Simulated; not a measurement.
We consider PbCl2 (Pnma, No. 62), described by PBE0 (plane waves, PAW).

The run printed, among other lines:

```
WARN output.stress: scf.exx.energy_threshold = 1e-6 eV is looser than the 1.2e-7 eV advised for a stress under a hybrid functional (1e-8 eV for each atom of …
Crystal: 12 atoms, lattice volume = 312.534 Å³
Basis set: ecut = 460 eV, 7019 PW (Γ), exchange–correlation on 64×108×128 points (8 copies of the dense FFT grid, shifted against one another)
Bands: 68, of which v1, the nominal top of the filled ones, is band 56 counted from 1 (55 counted from 0)
Symmetry: 8 space group operations
Space group: Pnma (ITA 62), of the structure as read, at distance tolerance 6.8e-5 Å
k-points: 36 of 96
Functional: x = pbe(κ = 0.804, μ = 0.2195149727645171), c = pbe(β = 0.06672455060314922), warm-up for x = 0.75 pbe(κ = 0.804, μ = 0.2195149727645171) + 0.25 exact, c = pbe(β = 0.06672455060314922)
SCF iter   1: F=—  HF=-56275.304741 eV  |F-HF|=—  |Δ(HF+E_count)|=         —  Δρ=1.03e-3  dr2=2.25e-3
SCF iter   2: F=-56275.308217 eV  HF=-56275.307876 eV  |F-HF|=3.41e-4  |Δ(HF+E_count)|=   3.14e-3  Δρ=4.02e-4  dr2=2.52e-4
Crystal: 12 atoms, lattice volume = 312.534 Å³
Initial density: handed on by an earlier stage of this run
Functional: x = 0.75 pbe(κ = 0.804, μ = 0.2195149727645171) + 0.25 exact, c = pbe(β = 0.06672455060314922)
  ...
Crystal: 12 atoms, lattice volume = 312.534 Å³
SCF iter   4: F=—  HF=-56284.767470 eV  |F-HF|=—  |Δ(HF+E_count)|=   1.68e-8  Δρ=1.18e-6  dr2=3.82e-9
SCF iter   5: F=-56284.767470 eV  HF=-56284.767470 eV  |F-HF|=5.82e-10  |Δ(HF+E_count)|=   9.67e-9  Δρ=7.72e-7  dr2=1.20e-9
SCF 3 converged in 5 iterations: F = -56284.767470 eV  dr2 = 1.20e-9
Free energy (F): -56284.767470 eV
Internal energy: -56284.767470 eV  (E = F + TS)
E sigma→0 (E₀):  -56284.767470 eV
Fermi energy:    6.341812 eV
--- Forces (eV/Å), atoms counted from 1 ---
  atom   1  Pb     0.00000000    -0.04887682    -0.11011345
  atom   2  Pb     0.00000000    -0.04887682     0.11011345
  atom   3  Pb    -0.00000000     0.04887682     0.11011345
  atom   4  Pb    -0.00000000     0.04887682    -0.11011345
  atom   5  Cl    -0.00000000     0.49899391     0.05089478
  atom   6  Cl    -0.00000000     0.49899391    -0.05089478
  atom   7  Cl     0.00000000    -0.49899391    -0.05089478
  atom   8  Cl     0.00000000    -0.49899391     0.05089478
  atom   9  Cl    -0.00000000     0.03220278     0.18557890
  atom  10  Cl    -0.00000000     0.03220278    -0.18557890
  atom  11  Cl     0.00000000    -0.03220278    -0.18557890
  atom  12  Cl     0.00000000    -0.03220278     0.18557890
--- Stress (GPa, compression-positive) ---
        0.791050      -0.000000       0.000000
       -0.000000       0.905691      -0.000000
        0.000000      -0.000000       0.710079
  P = ⅓ Tr σ = 0.8023 GPa (8.023 kbar)
```

Question: Write an input file that could have produced this run (the log leaves some choices open).

Answer: One answer among several that fit: 
Input:
```yaml
crystal:
  lattice:
    - [4.5342, 0.0, 0.0]
    - [0.0, 7.6204, 0.0]
    - [0.0, 0.0, 9.0452]
  atoms:
    - { symbol: Pb, position: [0.25, 0.7377, 0.5959] }
    - { symbol: Pb, position: [0.25, 0.2377, 0.9041] }
    - { symbol: Pb, position: [0.75, 0.2623, 0.4041] }
    - { symbol: Pb, position: [0.75, 0.7623, 0.0959] }
    - { symbol: Cl, position: [0.25, 0.625, 0.9217] }
    - { symbol: Cl, position: [0.25, 0.125, 0.5783] }
    - { symbol: Cl, position: [0.75, 0.375, 0.0783] }
    - { symbol: Cl, position: [0.75, 0.875, 0.4217] }
    - { symbol: Cl, position: [0.25, 0.5202, 0.337] }
    - { symbol: Cl, position: [0.25, 0.0202, 0.163] }
    - { symbol: Cl, position: [0.75, 0.4798, 0.663] }
    - { symbol: Cl, position: [0.75, 0.9798, 0.837] }
basis:
  ecutwfc: 460
  ecutrho_ratio: 4
  xc_grid: 2
kpoints:
  mp_grid: { grid: [6, 4, 4] }
  band_path: { path: [[0, 0, 0], [0.28125, 0.369792, 0.0]], npoints: 1 }
hamiltonian:
  xc: pbe0
  dispersion: none
  pseudopotentials: { kind: paw }
scf:
  occupations: { method: fermi_dirac, width: 0.01 }
  convergence: { dr2_threshold: 0.0000000012 }
output:
  forces: true
  stress: true
  eigenvalues: true
  write_bands: true
```

The PAW data were made under PBE.

Note: cell and atoms aren't relaxed at this level (largest force component 0.50 eV/Å, pressure 0.8 GPa).
